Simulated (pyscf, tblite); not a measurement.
Routes from H₂N–InH₂ + NH₃

Candidate steps break at most two bonds and form at most two. Each was searched with GFN2-xTB (tblite) first. Optimised with ωB97X-D3(BJ)/def2-SVP in PySCF. MP2 and CC: frozen core, UHF for open shells. ΔMP2 is the change of the MP2 total energy from the triple- to the quadruple-zeta basis. Energies: CCSD(T)/def2-TZVPP + ΔMP2(QZVPP), kcal/mol, from the separated reactants, singlet surface; ΔG‡ with ideal gas, 1 atm, RRHO with modes under 100 cm⁻¹ raised to 100, one conformer, R ln 2 for chiral ones without a mode under 150 cm⁻¹.

```
products                        type    ΔE‡     ΔE  ΔG‡ 298 K  ΔG‡ 900 K  ν‡ (cm⁻¹)
--------------  --------------------  -----  -----  ---------  ---------  ---------
H₂N–InH₂ + NH₃  four-centre exchange   38.9    0.0       49.6       65.7       508i
H₂N–NH₂ + InH₃  four-centre exchange  111.7  +50.0      119.1      138.9      1527i
```

Row 1: A hydrogen on In and one on NH₃ change places. On the reactant side the descent ends in an adduct with a In–N contact (not fully relaxed), 11.9 kcal/mol under the separated species and 52.9 kcal/mol under the saddle at ωB97X-D3(BJ)/def2-TZVP. Row 2: On the reactant side the descent ends in an adduct with a In–N contact (not fully relaxed), 19.8 kcal/mol under the separated species and 137.7 kcal/mol under the saddle at ωB97X-D3(BJ)/def2-TZVP. On the product side the descent ends in an adduct with a In–N contact, 22.8 kcal/mol under the separated species and 94.5 kcal/mol under the saddle at ωB97X-D3(BJ)/def2-TZVP. 

Candidates for which no direct saddle was found, with how the search ended (this doesn't prove that none exists):
- H₂N–NH–InH₂ + H₂: search ended on a saddle between other species

Under all of these lies the exit to H₂N–InH–NH₂ + H₂ (barrier +24.8 kcal/mol at ωB97M-D3(BJ)). Lower still is the exchange of the amide group, in which NH₃ binds to In and passes a hydrogen to the NH₂ group: it gives the same products as row 1, and its saddle lies under the separated reactants at ωB97X-D3(BJ)/def2-SVP. Plain bond fissions and candidates not yet searched are not listed, and one of them may be faster. Each barrier is that of the saddle found; lower ones may exist. One closed-shell reference is unstable to symmetry breaking; treat the single-reference values with care. The CCSD(T) − MP2 part came from the unnamed code, without density fitting, on the same reference. The frozen core leaves the outer d or s,p core shells of the metals and heavy elements correlated in the MP2 and CC values, and def2-TZVPP describes them poorly, which can shift differences by a few kcal/mol. Elements past Kr carry the def2 core potentials, without spin-orbit coupling.
